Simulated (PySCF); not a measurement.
Gas-phase reaction: 3 C2HF3 + C3H6 (cyclic) → 3 CHF3 + 3 C2H2 (acetylene)

Computed with PySCF (xtb for GFN2) and rigid-rotor harmonic-oscillator thermochemistry at 1 bar. † marks an energy on the PBE0/def2-TZVP geometry and frequencies; other levels use their own. CCSD(T) freezes the core. 6-31G* has spherical d functions here. All species are closed-shell singlets. CCSD(T) isn't extrapolated to the basis-set limit; its ΔH°(298 K) is 44.8 kJ in def2-SVP and 28.6 kJ in def2-TZVPP. The harmonic model lacks anharmonicity and excited electronic states, which grow with temperature; levels with a mode under 35 cm⁻¹ are left out.

```csv
level,"ΔE electronic, kJ","ΔH°(298 K), kJ","ΔS°(298 K), J/K","ΔG°(1000 K), kJ"
CCSD(T)/def2-SVP†,69,45,267,-228
GFN2-xTB,312,285,266,12
HF/6-31G*,20,0,266,-270
PBE/def2-SVP,220,200,264,-68
PBE0/def2-QZVP†,168,143,267,-129
PBE0/def2-SVP†,209,185,267,-88
ωB97M-V/def2-TZVP†,104,80,267,-193
```
ΔH° is lowest at HF/6-31G* and highest at GFN2-xTB. No reference value is set beside these.
